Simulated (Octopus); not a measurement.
# PF5 (pentafluorophosphorane): a chain of runs, part 2 of 4

Octopus 16.4. Earlier steps stand in the parts before.

**3. Energy and forces at PBE (scalar, in the pseudopotentials, sg15 potentials, box margin 5 angstrom, extra states 0, grid spacing 0.172 angstrom, mix field default) (run 5)**

Command:

```sh
$ OMP_NUM_THREADS=1 octopus > gs.log
```

Standard output:

```text
Version                : 16.4
************************** Calculation Mode **************************
Input: [CalculationMode = gs]
Input: [SpinComponents = unpolarized]
******************************* Space ********************************
Octopus will run in 3 dimension(s).
Octopus will treat the system as periodic in 0 dimension(s).
Input: [AllElectronType = no]
Input: [PseudopotentialSet = sg15]
Reading Coordinates from Coordinates block
****************************** Species *******************************
  Species 'F'
    type             : pseudopotential
    file format      : UPF2
    valence charge   : 7.0
    atomic number    :   9
    form on file     : kleinman-bylander
    lmax             : 1
    llocal           : -1
    projectors per l : 2
    total projectors : 4
    application form : kleinman-bylander
    orbitals         :  0
    bound orbitals   :  0
  Species 'P'
    type             : pseudopotential
    file format      : UPF2
    valence charge   : 5.0
    atomic number    :  15
    form on file     : kleinman-bylander
    lmax             : 1
    llocal           : -1
    projectors per l : 2
    total projectors : 4
    application form : kleinman-bylander
    orbitals         :  0
    bound orbitals   :  0
Refinement of some symmetry elements was terminated before convergence was reached.
Some symmetry elements may remain unidentified.
***************************** Symmetries *****************************
Symmetry elements : (C3) 3*(C2) (S3) 4*(sigma)
Symmetry group    : D3h
Input: [CurvMethod = curv_affine]
Input: [DerivativesStencil = stencil_star]
Input: [SmearingFunction = semiconducting]
Input: [SymmetrizeDensity = no]
******************************* States *******************************
Total electronic charge  =       40.000
Number of states         =       20
States block-size        =        4
************************** Parallelization ***************************
Info: Octopus will run in *serial*
******************************** Grid ********************************
Simulation Box:
  Type = minimum
  Radius  [A] =   5.000
Main mesh:
  Spacing [A] = ( 0.172, 0.172, 0.172)    volume/point [A^3] =      0.00509
  # inner mesh =     191614
  # total mesh =     252905
  Grid Cutoff [eV] =  1271.059107    Grid Cutoff [Ry] =    93.421129
Input: [StatesPack = yes]
Input: [StatesOrthogonalization = cholesky_serial]
Info: the XCFunctional has been selected to match the pseudopotentials
      used in the calculation.
**************************** Theory Level ****************************
Input: [TheoryLevel = kohn_sham]
Exchange-correlation:
  Exchange
    Perdew, Burke & Ernzerhof (GGA)
  Correlation
    Perdew, Burke & Ernzerhof (GGA)
****************************** Hartree *******************************
Input: [DressedOrbitals = no]
The chosen Poisson solver is 'interpolating scaling functions'
Input: [FilterPotentials = filter_TS]
Info: Pseudopotential for F
  Radii for localized parts:
    local part     =  1.2 A
    non-local part =  1.1 A
    orbitals       =  0.0 A
Info: Pseudopotential for P
  Radii for localized parts:
    local part     =  1.2 A
    non-local part =  1.5 A
    orbitals       =  0.0 A
Input: [RelativisticCorrection = non_relativistic]
Input: [DFTULevel = dft_u_none]
Input: [MagneticConstrain = 0]
****************** Approximate memory requirements *******************
Mesh
  global  :       1.9 MiB
  local   :       7.7 MiB
  total   :       9.6 MiB
States
  real    :      38.6 MiB (par_kpoints + par_states + par_domains)
  complex :      77.2 MiB (par_kpoints + par_states + par_domains)
Info: Generating external potential
      done.
Input: [InteractionTiming = timing_exact]
Info: Octopus initialization completed.
Info: Starting calculation mode.
Info: Allocating ground state wave-functions
      Block       1 contains       4 states:       1 -       4
      Block       2 contains       4 states:       5 -       8
      Block       3 contains       4 states:       9 -      12
      Block       4 contains       4 states:      13 -      16
      Block       5 contains       4 states:      17 -      20
Info: Ground-state allocation done.
**************************** Eigensolver *****************************
Input: [Eigensolver = cg]
Input: [Preconditioner = pre_filter]
Input: [PreconditionerFilterFactor = 0.5000]
Input: [SubspaceDiagonalization = standard]
Input: [MixField = potential] (what to mix during SCF cycles)
Input: [MixingScheme = broyden]
Info: Mixing uses    4 steps and restarts after   20 steps.
Input: [LCAOStart = lcao_states]
Input: [LCAOScaleFactor = 1.000]
Input: [LCAOMaximumOrbitalRadius = 10.58 A]
** Warning:
**   The are no atomic orbitals available, cannot do LCAO.
Info: Unnormalized total charge =     39.975981
Info: Renormalized total charge =     40.000000
Info: Setting up Hamiltonian.
Orthogonalizing wavefunctions.
Info: Ground-state restart information will be written to 'restart/gs'.
Info: SCF using real wavefunctions.
Info: Starting SCF iteration.
*********************** SCF CYCLE ITER #    1 ************************
 etot  =  5.19694862E+03 abs_ev   =  3.89E+04 rel_ev   =  1.32E+01
 ediff =        1.91E+02 abs_dens =  7.16E+01 rel_dens =  1.79E+00
Converged eigenvectors: 0
#  State  Eigenvalue [eV]  Occupation    Error
      1        5.080600    2.000000   ( 2.1E+00)
      2       67.465802    2.000000   ( 3.7E+00)
      3       70.421858    2.000000   ( 4.0E+00)
      4       72.919713    2.000000   ( 4.0E+00)
      5       73.126678    2.000000   ( 4.0E+00)
      6       74.469177    2.000000   ( 4.0E+00)
      7       74.885135    2.000000   ( 4.0E+00)
      8       75.789451    2.000000   ( 4.0E+00)
  [output of 3 eigenvalues skipped: maximum error = 4.0E+00]
     12       77.954052    2.000000   ( 4.0E+00)
     13       78.342690    2.000000   ( 4.0E+00)
     14       79.141128    2.000000   ( 4.0E+00)
     15       80.243295    2.000000   ( 4.0E+00)
     16       80.785315    2.000000   ( 4.0E+00)
     17       81.183582    2.000000   ( 4.0E+00)
     18       82.125430    2.000000   ( 4.0E+00)
     19       82.925795    2.000000   ( 4.0E+00)
     20       83.056951    2.000000   ( 4.0E+00)
                                                                     ^
*********************** SCF CYCLE ITER #    2 ************************
 etot  = -6.63705497E+03 abs_ev   =  6.21E+03 rel_ev   =  1.90E+00
 ediff =        4.35E+02 abs_dens =  7.39E+01 rel_dens =  1.85E+00
Converged eigenvectors: 0
#  State  Eigenvalue [eV]  Occupation    Error
      1     -103.585751    2.000000   ( 4.1E-01)
      2     -101.560580    2.000000   ( 7.0E-01)
      3     -101.250817    2.000000   ( 7.6E-01)
      4     -100.287213    2.000000   ( 7.0E-01)
      5     -100.022001    2.000000   ( 7.3E-01)
      6      -80.301856    2.000000   ( 6.5E-01)
      7      -79.138714    2.000000   ( 6.3E-01)
      8      -78.758483    2.000000   ( 6.3E-01)
  [output of 3 eigenvalues skipped: maximum error = 7.1E-01]
     12      -77.552657    2.000000   ( 6.4E-01)
     13      -77.049898    2.000000   ( 7.1E-01)
     14      -76.853914    2.000000   ( 7.2E-01)
     15      -76.047978    2.000000   ( 7.0E-01)
     16      -74.897393    2.000000   ( 7.1E-01)
     17      -73.955072    2.000000   ( 7.9E-01)
     18      -70.346315    2.000000   ( 8.0E-01)
     19      -65.372526    2.000000   ( 8.3E-01)
     20      -64.625438    2.000000   ( 7.7E-01)
                                                                     ^
[eigenvalue tables of the cycles between left out]
*********************** SCF CYCLE ITER #    3 ************************
 etot  = -5.95211481E+03 abs_ev   =  6.23E+02 rel_ev   =  2.35E-01
 ediff =        2.52E+01 abs_dens =  9.00E+00 rel_dens =  2.25E-01
*********************** SCF CYCLE ITER #    4 ************************
 etot  = -5.51071806E+03 abs_ev   =  3.37E+02 rel_ev   =  1.46E-01
 ediff =        1.62E+01 abs_dens =  2.46E+00 rel_dens =  6.15E-02
*********************** SCF CYCLE ITER #    5 ************************
 etot  = -4.90353072E+03 abs_ev   =  4.73E+02 rel_ev   =  2.57E-01
 ediff =        2.23E+01 abs_dens =  2.86E+00 rel_dens =  7.15E-02
*********************** SCF CYCLE ITER #    6 ************************
 etot  = -4.43006530E+03 abs_ev   =  3.71E+02 rel_ev   =  2.52E-01
 ediff =        1.74E+01 abs_dens =  1.77E+00 rel_dens =  4.42E-02
*********************** SCF CYCLE ITER #    7 ************************
 etot  = -3.37387654E+03 abs_ev   =  8.14E+02 rel_ev   =  1.24E+00
 ediff =        3.88E+01 abs_dens =  3.80E+00 rel_dens =  9.50E-02
*********************** SCF CYCLE ITER #    8 ************************
 etot  = -3.38942125E+03 abs_ev   =  2.55E+01 rel_ev   =  3.74E-02
 ediff =        5.71E-01 abs_dens =  3.61E-01 rel_dens =  9.03E-03
*********************** SCF CYCLE ITER #    9 ************************
 etot  = -3.42396398E+03 abs_ev   =  2.21E+01 rel_ev   =  3.15E-02
 ediff =        1.27E+00 abs_dens =  2.22E-01 rel_dens =  5.56E-03
*********************** SCF CYCLE ITER #   10 ************************
 etot  = -3.41633973E+03 abs_ev   =  1.02E+01 rel_ev   =  1.47E-02
 ediff =        2.80E-01 abs_dens =  6.29E-02 rel_dens =  1.57E-03
*********************** SCF CYCLE ITER #   11 ************************
 etot  = -3.43516698E+03 abs_ev   =  8.43E+00 rel_ev   =  1.20E-02
 ediff =        6.92E-01 abs_dens =  1.70E-01 rel_dens =  4.24E-03
*********************** SCF CYCLE ITER #   12 ************************
 etot  = -3.43656567E+03 abs_ev   =  5.12E-01 rel_ev   =  7.31E-04
 ediff =        5.14E-02 abs_dens =  2.60E-02 rel_dens =  6.50E-04
*********************** SCF CYCLE ITER #   13 ************************
 etot  = -3.43373613E+03 abs_ev   =  1.80E+00 rel_ev   =  2.58E-03
 ediff =        1.04E-01 abs_dens =  1.70E-02 rel_dens =  4.26E-04
*********************** SCF CYCLE ITER #   14 ************************
 etot  = -3.43454885E+03 abs_ev   =  5.66E-01 rel_ev   =  8.10E-04
 ediff =        2.99E-02 abs_dens =  4.80E-03 rel_dens =  1.20E-04
*********************** SCF CYCLE ITER #   15 ************************
 etot  = -3.43541867E+03 abs_ev   =  5.30E-01 rel_ev   =  7.58E-04
 ediff =        3.20E-02 abs_dens =  5.38E-03 rel_dens =  1.35E-04
*********************** SCF CYCLE ITER #   16 ************************
 etot  = -3.43534188E+03 abs_ev   =  5.61E-02 rel_ev   =  8.02E-05
 ediff =        2.82E-03 abs_dens =  1.09E-03 rel_dens =  2.71E-05
*********************** SCF CYCLE ITER #   17 ************************
 etot  = -3.43535498E+03 abs_ev   =  1.16E-02 rel_ev   =  1.66E-05
 ediff =        4.81E-04 abs_dens =  4.94E-04 rel_dens =  1.23E-05
*********************** SCF CYCLE ITER #   18 ************************
 etot  = -3.43533561E+03 abs_ev   =  8.59E-03 rel_ev   =  1.23E-05
 ediff =        7.12E-04 abs_dens =  2.21E-04 rel_dens =  5.53E-06
*********************** SCF CYCLE ITER #   19 ************************
 etot  = -3.43534534E+03 abs_ev   =  5.15E-03 rel_ev   =  7.37E-06
 ediff =        3.58E-04 abs_dens =  2.25E-04 rel_dens =  5.63E-06
*********************** SCF CYCLE ITER #   20 ************************
 etot  = -3.43534449E+03 abs_ev   =  5.77E-04 rel_ev   =  8.25E-07
 ediff =        3.13E-05 abs_dens =  1.28E-05 rel_dens =  3.20E-07
Converged eigenvectors: 0
#  State  Eigenvalue [eV]  Occupation    Error
      1      -33.689447    2.000000   ( 5.9E-06)
      2      -31.985903    2.000000   ( 2.4E-06)
      3      -31.982964    2.000000   ( 1.3E-06)
      4      -31.031870    2.000000   ( 2.4E-06)
      5      -30.175514    2.000000   ( 3.3E-06)
      6      -17.730022    2.000000   ( 3.7E-06)
      7      -15.183255    2.000000   ( 3.4E-06)
      8      -15.182419    2.000000   ( 2.4E-06)
  [output of 3 eigenvalues skipped: maximum error = 7.4E-06]
     12      -12.742251    2.000000   ( 5.5E-06)
     13      -12.741392    2.000000   ( 4.9E-06)
     14      -12.327603    2.000000   ( 2.7E-06)
     15      -11.634701    2.000000   ( 1.4E-06)
     16      -11.093881    2.000000   ( 2.8E-06)
     17      -10.670243    2.000000   ( 6.4E-06)
     18      -10.668358    2.000000   ( 6.3E-06)
     19       -9.964748    2.000000   ( 6.1E-06)
     20       -9.963084    2.000000   ( 1.9E-06)
                                                                     ^
Info: restarting mixing.
*********************** SCF CYCLE ITER #   21 ************************
 etot  = -3.43534415E+03 abs_ev   =  2.22E-04 rel_ev   =  3.18E-07
 ediff =        1.23E-05 abs_dens =  1.88E-05 rel_dens =  4.69E-07
Converged eigenvectors: 0
#  State  Eigenvalue [eV]  Occupation    Error
      1      -33.689449    2.000000   ( 3.0E-06)
      2      -31.985916    2.000000   ( 2.0E-06)
      3      -31.982977    2.000000   ( 1.2E-06)
      4      -31.031841    2.000000   ( 1.3E-06)
      5      -30.175497    2.000000   ( 2.7E-06)
      6      -17.730016    2.000000   ( 2.3E-06)
      7      -15.183260    2.000000   ( 1.8E-06)
      8      -15.182424    2.000000   ( 1.4E-06)
  [output of 3 eigenvalues skipped: maximum error = 3.6E-06]
     12      -12.742260    2.000000   ( 2.7E-06)
     13      -12.741402    2.000000   ( 2.5E-06)
     14      -12.327584    2.000000   ( 2.1E-06)
     15      -11.634712    2.000000   ( 1.3E-06)
     16      -11.093882    2.000000   ( 2.2E-06)
     17      -10.670218    2.000000   ( 3.3E-06)
     18      -10.668334    2.000000   ( 3.2E-06)
     19       -9.964734    2.000000   ( 1.7E-06)
     20       -9.963069    2.000000   ( 1.5E-06)
                                                                     ^
Info: SCF converged in   21 iterations
** Warning:
**   Some of the states are not fully converged!
Info: Number of matrix-vector products:       5043
Octopus emitted 2 warnings.
```

Wall time 64 s (1 thread of Arm Neoverse V2, shared host); peak memory 0.18 GiB.

(Part 2 of 4 ends here.)
